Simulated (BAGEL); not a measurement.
# BNH4 (SMILES BN): levels of theory compared

Aim: a comparison of 6 runs (HF/STO-3G, HF/def2-SVP, B3LYP/STO-3G, B3LYP/6-31G*, PBE0/def2-SVP, RI-MP2/def2-TZVPP) of BNH4. 

Program for the calculation: BAGEL 1.2.2.

8 further runs of the same task are left out: 7 that didn't finish, 1 set aside as unsound or not needed.

### Step 1. The system as given

BNH4: 6 atoms, total charge 0, spin state singlet. SMILES: `BN`. The coordinates come from a PBE0-D4/def2-TZVP relaxation.

Bond lengths: B1–N2 1.385 Å, B1–H3 1.197 Å, B1–H4 1.197 Å, N2–H5 1.006 Å, N2–H6 1.006 Å. Angles: B1–N2–H5 123.2°, B1–N2–H6 123.2°, N2–B1–H3 119.0°, N2–B1–H4 119.0°, H5–N2–H6 113.5°, H3–B1–H4 122.0°.

### Step 2. A single-point energy at HF/STO-3G (run 1)

input.json reads:

```json
{ "bagel": [

{
  "title": "molecule",
  "basis": "sto-3g",
  "df_basis": "qzvpp-jkfit",
  "angstrom": true,
  "geometry": [
    { "atom": "B", "xyz": [      -0.128200,      -0.679600,      -0.025600 ] },
    { "atom": "N", "xyz": [       0.146100,       0.677400,       0.010800 ] },
    { "atom": "H", "xyz": [       0.225800,      -1.368000,       0.887500 ] },
    { "atom": "H", "xyz": [      -0.712000,      -1.128700,      -0.969200 ] },
    { "atom": "H", "xyz": [      -0.121600,       1.313700,      -0.720800 ] },
    { "atom": "H", "xyz": [       0.632000,       1.121400,       0.771300 ] }
  ]
},

{
  "title": "hf",
  "charge": 0,
  "df": false
},

{
  "title": "print",
  "file": "orbitals.molden",
  "orbitals": true
}

]}
```

The run is started by

```bash
$ BAGEL_NUM_THREADS=1 BAGEL input.json > input.out
```

Log:

```text
* using 1 threads per process

  ===============================================================
  ===============================================================

  *** Geometry ***

  { "atom" : "B", "xyz" : [     -0.242263,     -1.284258,     -0.048377 ] },
  { "atom" : "N", "xyz" : [      0.276089,      1.280100,      0.020409 ] },
  { "atom" : "H", "xyz" : [      0.426700,     -2.585145,      1.677132 ] },
  { "atom" : "H", "xyz" : [     -1.345485,     -2.132934,     -1.831523 ] },
  { "atom" : "H", "xyz" : [     -0.229791,      2.482533,     -1.362115 ] },
  { "atom" : "H", "xyz" : [      1.194307,      2.119139,      1.457546 ] },

  Number of auxiliary basis functions:      224

  Since a DF basis is specified, we compute 2- and 3-index integrals:
    o Being stored without compression. Storage requirement is 0.000 GB

  Number of basis functions:       14
  Number of electrons      :       16

    * METHOD: MOLECULE                             0.03

  *** RHF ***

  === Nuclear Repulsion ===
    32.3160930479

      * DIIS with orbital gradients will be used.

  === RHF iteration (sto-3g) ===
      0        -80.28413555          0.04815170           0.01
      1        -80.44640514          0.01560990           0.01
      2        -80.46145269          0.00454703           0.01
      3        -80.46344018          0.00101053           0.01
      4        -80.46357256          0.00026154           0.01
      5        -80.46358180          0.00002459           0.01
      6        -80.46358186          0.00000265           0.01
      7        -80.46358186          0.00000040           0.01
      8        -80.46358186          0.00000005           0.01
      9        -80.46358186          0.00000000           0.01
    * SCF iteration converged.

    * Permanent dipole moment:
           (   -0.134971,    -0.668344,    -0.017924) a.u.

    * METHOD: HF                                   0.09

    * METHOD: PRINT                                0.00

  ===============================================================
```

It took 0.28 s on 1 thread of Arm Neoverse V2, shared host.

### Step 3. The energy at HF/def2-SVP (run 2)

hf.json reads:

```json
{ "bagel": [

{
  "title": "molecule",
  "basis": "svp",
  "df_basis": "qzvpp-jkfit",
  "angstrom": false,
  "geometry": [
    { "atom": "B", "xyz": [ -0.24226289, -1.28425787, -0.04837699 ] },
    { "atom": "N", "xyz": [  0.27608899,  1.28010048,  0.02040904 ] },
    { "atom": "H", "xyz": [  0.42670016, -2.58514534,  1.67713194 ] },
    { "atom": "H", "xyz": [ -1.34548500, -2.13293388, -1.83152256 ] },
    { "atom": "H", "xyz": [ -0.22979070,  2.48253321, -1.36211459 ] },
    { "atom": "H", "xyz": [  1.19430691,  2.11913888,  1.45754576 ] }
  ]
},
{
  "title": "hf",
  "df": false
},
{
  "title": "print",
  "file": "orbitals.molden",
  "orbitals": true
}

]}
```

The run is started by

```bash
$ BAGEL_NUM_THREADS=1 BAGEL hf.json > hf.out
```

Log:

```text
* using 1 threads per process

  ===============================================================
  ===============================================================

  *** Geometry ***

  { "atom" : "B", "xyz" : [     -0.242263,     -1.284258,     -0.048377 ] },
  { "atom" : "N", "xyz" : [      0.276089,      1.280100,      0.020409 ] },
  { "atom" : "H", "xyz" : [      0.426700,     -2.585145,      1.677132 ] },
  { "atom" : "H", "xyz" : [     -1.345485,     -2.132934,     -1.831523 ] },
  { "atom" : "H", "xyz" : [     -0.229791,      2.482533,     -1.362115 ] },
  { "atom" : "H", "xyz" : [      1.194307,      2.119139,      1.457546 ] },

  Number of auxiliary basis functions:      224

  Since a DF basis is specified, we compute 2- and 3-index integrals:
    o Being stored without compression. Storage requirement is 0.004 GB

  Number of basis functions:       48
  Number of electrons      :       16

    * METHOD: MOLECULE                             0.04

  *** RHF ***

  === Nuclear Repulsion ===
    32.3160930549

      * DIIS with orbital gradients will be used.

  === RHF iteration (svp) ===
      0        -75.88910851          0.04098862           0.04
      1        -81.01951521          0.05347829           0.04
      2        -81.35823811          0.02208940           0.04
      3        -81.42459513          0.00820340           0.04
      4        -81.43376111          0.00209738           0.04
      5        -81.43454645          0.00049466           0.04
      6        -81.43460755          0.00008045           0.04
      7        -81.43461032          0.00001781           0.04
      8        -81.43461045          0.00000296           0.04
      9        -81.43461046          0.00000086           0.04
     10        -81.43461046          0.00000022           0.04
     11        -81.43461046          0.00000003           0.04
     12        -81.43461046          0.00000001           0.04
    * SCF iteration converged.

    * Permanent dipole moment:
           (   -0.149400,    -0.739757,    -0.019812) a.u.

    * METHOD: HF                                   0.59

    * METHOD: PRINT                                0.00

  ===============================================================
```

Wall time 0.85 s (1 thread of Arm Neoverse V2, shared host).

Run 3 isn't shown in full; the table further down has it.

### Step 4. Energy and gradient at B3LYP/6-31G(d) (density fitting with qzvpp-jkfit, spherical functions) (run 4)

Edit input.json of step 2 so:

```diff
@@ -4,3 +4,3 @@
   "title": "molecule",
-  "basis": "sto-3g",
+  "basis": "6-31gs.json",
   "df_basis": "qzvpp-jkfit",
@@ -18,11 +18,9 @@
 {
-  "title": "hf",
-  "charge": 0,
-  "df": false
-},
-
-{
-  "title": "print",
-  "file": "orbitals.molden",
-  "orbitals": true
+  "title": "force",
+  "method": [
+    {
+      "title": "ks",
+      "xc_func": "b3lyp"
+    }
+  ]
 }
```

The basis set 6-31G* is read from a file made from the Basis Set Exchange's data (not shown).

The run is started by

```bash
$ BAGEL_NUM_THREADS=1 BAGEL input.json > input.out
```

Log:

```text
* using 1 threads per process

  ===============================================================
  ===============================================================

  *** Geometry ***

  { "atom" : "B", "xyz" : [     -0.242263,     -1.284258,     -0.048377 ] },
  { "atom" : "N", "xyz" : [      0.276089,      1.280100,      0.020409 ] },
  { "atom" : "H", "xyz" : [      0.426700,     -2.585145,      1.677132 ] },
  { "atom" : "H", "xyz" : [     -1.345485,     -2.132934,     -1.831523 ] },
  { "atom" : "H", "xyz" : [     -0.229791,      2.482533,     -1.362115 ] },
  { "atom" : "H", "xyz" : [      1.194307,      2.119139,      1.457546 ] },

  Number of auxiliary basis functions:      224

  Since a DF basis is specified, we compute 2- and 3-index integrals:
    o Being stored without compression. Storage requirement is 0.002 GB

  Number of basis functions:       36
  Number of electrons      :       16

    * METHOD: MOLECULE                             0.03

  The gradients will be computed analytically.

  *** Kohn-Sham DFT ***

    * Removing 8985 points whose weight is below 1.00e-10
    * Grid points: 80451

  === Nuclear Repulsion ===
    32.3160930479

       - DIIS with orbital gradients will be used.

  === KS iteration (b3lyp / 6-31gs.json) ===
      0        -69.06174924          0.21551214           0.08
      1        -71.05201221          0.15525605           0.07
      2        -69.97459677          0.22634982           0.06
[... 11 lines of this table left out ...]
     14        -82.03768773          0.00000000           0.06
    * SCF iteration converged.

    * Permanent dipole moment:
           (   -0.167107,    -0.827288,    -0.022168) a.u.

  * Nuclear energy gradient

    o Atom   0
        x          0.0013117078
        y          0.0065701433
        z          0.0001622649
    o Atom   1
        x         -0.0001758915
        y         -0.0010899774
        z          0.0000426185
    o Atom   2
        x          0.0000141690
        y          0.0001606651
        z         -0.0000373318
    o Atom   3
        x          0.0000590086
        y          0.0001508212
        z          0.0000539664
    o Atom   4
        x          0.0011360435
        y         -0.0033193952
        z          0.0033250191
    o Atom   5
        x         -0.0023416622
        y         -0.0024732509
        z         -0.0035433039
  * Gradient computed with                              0.85

    * METHOD: FORCE                                1.97

  ===============================================================
```

It took 2.2 s on 1 thread of Arm Neoverse V2, shared host; peak memory 0.34 GiB.

Run 5 isn't shown in full; the table further down has it.

### Step 5. Energy and gradient at RI-MP2/def2-TZVPP (density fitting with AutoAux) (run 6)

input.json reads:

```json
{ "bagel": [

{
  "title": "molecule",
  "basis": "tzvpp",
  "df_basis": "def2-tzvpp-autoaux.json",
  "angstrom": true,
  "finite_nucleus": true,
  "geometry": [
    { "atom": "B", "xyz": [   -0.128200,   -0.679600,   -0.025600 ] },
    { "atom": "N", "xyz": [    0.146100,    0.677400,    0.010800 ] },
    { "atom": "H", "xyz": [    0.225800,   -1.368000,    0.887500 ] },
    { "atom": "H", "xyz": [   -0.712000,   -1.128700,   -0.969200 ] },
    { "atom": "H", "xyz": [   -0.121600,    1.313700,   -0.720800 ] },
    { "atom": "H", "xyz": [    0.632000,    1.121400,    0.771300 ] }
  ]
},
{
  "title": "force",
  "method": [
    {
      "title": "mp2",
      "frozen": false
    }
  ]
}

]}
```


The run is started by

```bash
$ BAGEL_NUM_THREADS=1 BAGEL input.json > input.out
```

Log:

```text
* using 1 threads per process

  ===============================================================
  ===============================================================

  *** Geometry ***

  { "atom" : "B", "xyz" : [     -0.242263,     -1.284258,     -0.048377 ] },
  { "atom" : "N", "xyz" : [      0.276089,      1.280100,      0.020409 ] },
  { "atom" : "H", "xyz" : [      0.426700,     -2.585145,      1.677132 ] },
  { "atom" : "H", "xyz" : [     -1.345485,     -2.132934,     -1.831523 ] },
  { "atom" : "H", "xyz" : [     -0.229791,      2.482533,     -1.362115 ] },
  { "atom" : "H", "xyz" : [      1.194307,      2.119139,      1.457546 ] },

  Number of auxiliary basis functions:      590

[... 23 lines left out ...]
    * SCF iteration converged.
[... 1 line left out ...]
    * Permanent dipole moment:
[... 4 lines left out ...]
      MP2 correlation energy:   -0.3635490724
[... 1 line left out ...]
    * Permanent dipole moment: MP2 unrelaxed
[... 10 lines left out ...]
    * Permanent dipole moment: MP2 relaxed
           (   -0.151350,    -0.749307,    -0.020068) a.u.

  * Nuclear energy gradient

    o Atom   0
        x          0.0015147379
        y          0.0075767636
        z          0.0001902433
    o Atom   1
        x         -0.0011540566
        y         -0.0059147027
        z         -0.0000896764
    o Atom   2
        x          0.0013319446
        y         -0.0029190261
        z          0.0035471614
    o Atom   3
        x         -0.0023145656
        y         -0.0019875388
        z         -0.0036706533
    o Atom   4
        x         -0.0006450481
        y          0.0018886587
        z         -0.0018884918
    o Atom   5
        x          0.0012669879
        y          0.0013558452
        z          0.0019114169

    * METHOD: FORCE                                3.00

  ===============================================================
```

Run time: 3.6 s. Hardware: 1 thread of Arm Neoverse V2, shared host; peak memory 0.29 GiB.

### Step 6. All runs side by side

```
run                                                                 level  integral approximation      task  energy (Eh)  dipole moment (D)  wall time
  1                                                             HF/STO-3G                    none    energy   -80.463582               1.73     0.28 s
  2                                                           HF/def2-SVP                    none    energy   -81.434610               1.92     0.85 s
  3                       B3LYP/STO-3G (density fitting with qzvpp-jkfit)             qzvpp-jkfit  gradient   -80.995273               2.21      1.7 s
  4  B3LYP/6-31G* (density fitting with qzvpp-jkfit, spherical functions)             qzvpp-jkfit  gradient   -82.037688               2.15      2.2 s
  5                      PBE0/def2-SVP (density fitting with qzvpp-jkfit)             qzvpp-jkfit    energy   -81.869713               2.21      1.6 s
  6                      RI-MP2/def2-TZVPP (density fitting with AutoAux)                 AutoAux  gradient   -81.893210               1.94      3.6 s
```

### Step 7. Outcome

| quantity | value |
| --- | --- |
| run 6: total energy | -81.89321 Eh |
| run 6: dipole moment (of the density that the program reports) | 1.94 D |
| run 6: correlation energy | -363.5 mEh |
| run 6: largest force on an atom | 0.397 eV/Å |

In words: The dipole moment (its size) runs from 1.73 D (HF/STO-3G) to 2.21 D (B3LYP/STO-3G). Over runs 1, 2, 5 the HOMO–LUMO gap runs from 9.14 eV (PBE0/def2-SVP) to 19.46 eV (HF/STO-3G). The two ends differ in method and basis. Totals of different functionals can't be ranked against each other. In runs 1, 3 the basis is minimal, so the values are rough. All runs together took 10 s, the longest 3.6 s.
